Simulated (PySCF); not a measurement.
Predicted microwave data (PBE0/pcSseg-1 in PySCF (dipole) on a GFN2-xTB geometry, gas phase) for one isomer of C4H8O:

| Property | Result |
| --- | --- |
| Rotational constants | A = 7198, B = 7015, C = 4036 MHz |
| Dipole components | \|μa\| = 1.86 D, \|μb\| = 0.00 D, \|μc\| = 0.00 D |
| Inertial defect | -17.03 u·Å² |
| κ | 0.88 |

Question: Which structure is it? (One computed conformer of each.)
A. trans-2,3-epoxybutane, `C[C@@H]1O[C@H]1C`
B. `[CH2:1]=[CH:2][O:3][CH2:4][CH3:5]` with C1–C2–O3–C4 0°, C2–O3–C4–C5 180°
C. `[CH2:1]1[CH2:2][CH2:3][O:4][CH2:5]1` with C5–C1–C2–C3 36°, C1–C2–C3–O4 -31°, C2–C3–O4–C5 12°, C3–O4–C5–C1 12°

Answer: C. It is C1CCOC1, an asymmetric top, point group C2. The candidates at the same level (rigid rotor, commonest isotopes):

| SMILES | A (MHz) | B (MHz) | C (MHz) | μa (D) | μb (D) | μc (D) | Δ (u·Å²) | point group | rotor |
| --- | --- | --- | --- | --- | --- | --- | --- | --- | --- |
| C=COCC | 16875 | 2790 | 2468 | 0.59 | 0.84 | 0.00 | -6.34 | Cs | near-prolate asymmetric top |
| C[C@@H]1O[C@H]1C | 12257 | 3458 | 3102 | 0.00 | 1.98 | 0.00 | -24.43 | C2 | near-prolate asymmetric top |
| C1CCOC1 | 7198 | 7015 | 4036 | 1.86 | 0.00 | 0.00 | -17.03 | C2 | asymmetric top |

`C[C@@H]1O[C@H]1C` has A 70 % too high; `C=COCC` has A 134 % too high. In the right answer the symmetry axis of this C2 structure is a, so μb and μc vanish by symmetry. No structure here is proved a minimum.

Timing: 3 timed runs behind this (PBE0/pcSseg-1 NMR shielding; inputs of 13 atoms) needed 5.4 to 18 s of wall time each, on one thread (processor not recorded).
